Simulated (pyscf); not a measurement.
Thermochemistry of product channels of H₂C=CH–SiH₃ (SMILES C=C[SiH3]) + Cl• (SMILES [Cl]) on the doublet surface, in kcal/mol, from ωB97M-D3(BJ)/def2-TZVP energies (ideal gas, 1 atm, RRHO with modes under 100 cm⁻¹ raised to 100, one conformer, R ln 2 for chiral ones without a mode under 150 cm⁻¹). Single points on ωB97X-D3(BJ)/def2-SVP structures (PySCF, gas phase).

```csv
products,ΔE,ΔH(298 K),ΔG(298 K),ΔG(600 K)
H₃C–CH(SiH₂•)–Cl (SMILES CC([SiH2])Cl),(withheld),-25.7,-17.7,-9.5
H₃C–CH•–SiH₂–Cl (SMILES C[CH][SiH2]Cl),-61.0,-59.2,-51.6,-44.0
H₃Si–CH•–CH₂–Cl (SMILES [SiH3][CH]CCl),-21.6,-21.5,-13.6,-5.6
H₂C=C•–SiH₃ (SMILES C=[C][SiH3]) + HCl (SMILES Cl),(withheld),-0.8,-3.8,-7.0
•H₂C–CH₂–SiH₂–Cl (SMILES [CH2]C[SiH2]Cl),-58.8,-57.6,-49.9,(withheld)
```

Problem. Fill in the missing entries.

Solution. 
- H₃C–CH(SiH₂•)–Cl (SMILES CC([SiH2])Cl), ΔE: -28.1
- H₂C=C•–SiH₃ (SMILES C=[C][SiH3]) + HCl (SMILES Cl), ΔE: +2.8
- •H₂C–CH₂–SiH₂–Cl (SMILES [CH2]C[SiH2]Cl), ΔG(600 K): -42.2

The channel to H₃C–CH(SiH₂•)–Cl turns unfavourable between 298 and 1200 K (ΔG from -17.7 kcal/mol to +6.8 kcal/mol). The channel to H₃Si–CH•–CH₂–Cl turns unfavourable between 298 and 1200 K (ΔG from -13.6 kcal/mol to +10.0 kcal/mol).

These are energies of the channels, which say nothing of barriers. H₃C–CH(SiH₂•)–Cl lies 52.6 kcal/mol over its isomer H₃C–Si•(CH₃)–Cl (electronic energy, ωB97M-D3(BJ)/def2-TZVP). H₃C–CH•–SiH₂–Cl lies 19.7 kcal/mol over its isomer H₃C–Si•(CH₃)–Cl (electronic energy, ωB97M-D3(BJ)/def2-TZVP). Left out: orbital degeneracy and the spin-orbit lowering of Cl.
